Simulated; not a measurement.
## Scan of AsH₃⁺, doublet

Starting geometry (PBE0/def2-TZVP stationary point for this spin, not checked as a minimum):

```xyz
4

As    0.0001    0.0000   -0.0162
H     1.4362    0.0138    0.4059
H    -0.7317    1.2385    0.3977
H    -0.7085   -1.2513    0.3998
```

From there all distances are scaled together; atoms are numbered as listed. Energies are in eV, counted from the starting geometry at the same level.

Basis 6-31G (Cartesian d functions). Correlated methods freeze the noble-gas cores and the filled d shells of p-block atoms. R marks a restricted (for open shells ROHF) determinant, U an unrestricted one. Active spaces: valence = (7e, 7o) chosen from the atoms' valence shells. No spin–orbit coupling is included, and no scalar relativity.

Unrestricted rows (U) aren't spin-pure: their determinants' ⟨S²⟩ exceeds S(S+1) by up to 1.98, so they mix in states of higher spin. HF rows: UHF is the lowest solution found. Coupled cluster chose its determinant by a search with trial CCSD, here up to 0.09 eV above the lowest Hartree–Fock solution of its kind, and MP2 stands on that determinant too. Runs in a small pair space aren't shown, since their orbitals change along the scan.

Full CI is exact within this basis and frozen core; it isn't the basis-set limit. The frozen core follows each run's orbitals, which can shift R against U totals by a few meV for light atoms and by up to 0.1 eV past Ca.

| scale of all distances | full CI | unpaired electrons (full CI) | error UHF | error UMP2 | error UCCSD(T) | error CASSCF (valence space) | error NEVPT2 (valence space) | error MRCISD+Q (valence space) |
| --- | --- | --- | --- | --- | --- | --- | --- | --- |
| 0.895 | 1.024 | 1.01 | -0.226 | -0.098 | -0.003 | -0.009 | 0.003 | -0.001 |
| 1.000 | 0.000 | 1.02 | 0.000 | 0.000 | 0.000 | 0.000 | 0.000 | 0.000 |
| 1.127 | 0.647 | 1.06 | 0.362 | 0.161 | 0.008 | -0.001 | -0.006 | 0.000 |
| 1.308 | 2.678 | 1.19 | 1.046 | 0.521 | 0.035 | -0.015 | -0.013 | 0.000 |
| 1.491 | 4.616 | 1.57 | 0.717 | 1.353 | 0.143* | -0.038 | -0.017 | -0.002 |
| 1.727 | 6.294 | 2.58 | -0.344 | 0.580 | 0.209* | -0.085 | -0.026 | -0.005 |
| 1.980 | 7.203 | 3.94 | -1.007 | -0.016 | 0.130 | -0.129 | -0.031 | -0.004 |
| 2.390 | 7.677 | 5.07 | -1.322 | -0.341 | 0.021 | -0.192 | -0.024 | 0.019 |

An asterisk marks runs whose energy the program itself flagged as in doubt.

Unpaired electrons are Σ n²(2−n)² over natural occupations. Errors are those of relative energies. In total energy the starting point itself misses full CI by: UHF 2.012, UMP2 0.579, UCCSD(T) 0.008, CASSCF (valence space) 0.535, NEVPT2 (valence space) 0.118, MRCISD+Q (valence space) 0.006 eV.

Spread of the error over the points with a reference, to 2.390 (largest less smallest): MRCISD+Q (valence space) 0.024, NEVPT2 (valence space) 0.034, CASSCF (valence space) 0.192, UCCSD(T) 0.212, UMP2 1.694, UHF 2.368 eV.

Going outwards, the relative energy of UHF first misses by more than 0.043 eV (1 kcal/mol) at 1.127.

Going outwards, the relative energy of UMP2 first misses by more than 0.043 eV (1 kcal/mol) at 1.127.

Going outwards, the relative energy of UCCSD(T) first misses by more than 0.043 eV (1 kcal/mol) at 1.491.

Going outwards, the relative energy of CASSCF (valence space) first misses by more than 0.043 eV (1 kcal/mol) at 1.727.

CASSCF lacks dynamic correlation, of which the bound molecule has more, so its curve rises 0.192 eV too little out to 2.390. UCCSD(T) is close again at 2.390 (0.021 eV) but misses by 0.209 eV at 1.727, where its determinant is a mixture of spins (⟨S²⟩ 2.34). At 2.390 it is as mixed or more (⟨S²⟩ 2.73), which costs little once the spin states have come together. MRCISD+Q (valence space) stays parallel to the reference within 0.024 eV over the points shown.

Cost: 168 timed runs behind this (inputs of 4 atoms; 3 unconverged or failed) lasted 1.4 s to 6.6 min of wall time each (median 9.6 s), on one thread of Intel Xeon at 2.5 GHz. Among them: PBE/6-31G (8 runs), 2.3 to 24 s each; PBE0/6-31G (8 runs), 4 to 32 s each; CCSD(T)/6-31G (15 runs), 2.6 to 93 s each. Launch command: `dft run in.yaml --threads 1 --pin off --events-out ev --progress --plain --max-ram 2393MiB`. The times give a sense of scale, and aren't a controlled comparison. The hosts were shared, and the program was a development build.
